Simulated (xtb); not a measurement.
xtb input (GFN2-xTB):

```bash
xtb mol.xyz --gfn 2 --sp --chrg 0 --uhf 0
```
mol.xyz:
```
2

N     -0.00000000    -0.00000000    -0.54544247
N      0.00000000     0.00000000     0.54544247
```

End of the output:

```
         :::::::::::::::::::::::::::::::::::::::::::::::::::::
         ::                     SUMMARY                     ::
         :::::::::::::::::::::::::::::::::::::::::::::::::::::
         :: total energy              -5.763781305245 Eh    ::
         :: gradient norm              0.031737086801 Eh/a0 ::
         :: HOMO-LUMO gap              4.191272206938 eV    ::
         ::.................................................::
         :: SCC energy                -5.855386992765 Eh    ::
         :: -> isotropic ES            0.000093423630 Eh    ::
         :: -> anisotropic ES          0.000372292981 Eh    ::
         :: -> anisotropic XC          0.026923455727 Eh    ::
         :: -> dispersion             -0.000255721935 Eh    ::
         :: repulsion energy           0.091605687520 Eh    ::
         :: add. restraining           0.000000000000 Eh    ::
         :: total charge              -0.000000000000 e     ::
         :::::::::::::::::::::::::::::::::::::::::::::::::::::

           -------------------------------------------------
          |                Property Printout                |
           -------------------------------------------------

    * Orbital Energies and Occupations

         #    Occupation            Energy/Eh            Energy/eV
      -------------------------------------------------------------
         1        2.0000           -0.7190322             -19.5659
         2        2.0000           -0.5750103             -15.6468
         3        2.0000           -0.5750103             -15.6468
         4        2.0000           -0.5698000             -15.5050
         5        2.0000           -0.4497711             -12.2389 (HOMO)
         6                         -0.2957446              -8.0476 (LUMO)
         7                         -0.2957446              -8.0476
         8                          0.8080723              21.9888
      -------------------------------------------------------------
                  HL-Gap            0.1540264 Eh            4.1913 eV
             Fermi-level           -0.3727578 Eh          -10.1433 eV

     #   Z          covCN         q      C6AA      α(0)
     1   7 N        0.981     0.000    20.943     6.584
     2   7 N        0.981    -0.000    20.943     6.584

 Mol. C6AA /au·bohr⁶  :         83.773328
 Mol. C8AA /au·bohr⁸  :       1848.106940
 Mol. α(0) /au        :         13.167610

Wiberg/Mayer (AO) data.
largest (>0.10) Wiberg bond orders for each atom

 ---------------------------------------------------------------------------
     #   Z sym  total        # sym  WBO       # sym  WBO       # sym  WBO
 ---------------------------------------------------------------------------
     1   7 N    3.000 --     2 N    3.000
     2   7 N    3.000 --     1 N    3.000
 ---------------------------------------------------------------------------

Topologies differ in total number of bonds
Writing topology from bond orders to xtbtopo.mol

molecular dipole:
                 x           y           z       tot (Debye)
 q only:        0.000       0.000      -0.000
   full:       -0.000       0.000      -0.000       0.000
molecular quadrupole (traceless):
Note: The following floating-point exceptions are signalling: IEEE_DENORMAL
normal termination of xtb
                xx          xy          yy          xz          yz          zz
 q only:        0.000       0.000       0.000       0.000       0.000      -0.000
  q+dip:        0.192       0.000       0.192      -0.000       0.000      -0.384
   full:        0.850       0.000       0.850      -0.000      -0.000      -1.700

           -------------------------------------------------
          | TOTAL ENERGY               -5.763781305245 Eh   |
          | GRADIENT NORM               0.031737086801 Eh/α |
          | HOMO-LUMO GAP               4.191272206938 eV   |
           -------------------------------------------------

------------------------------------------------------------------------
------------------------------------------------------------------------
 total:
 SCF:
```
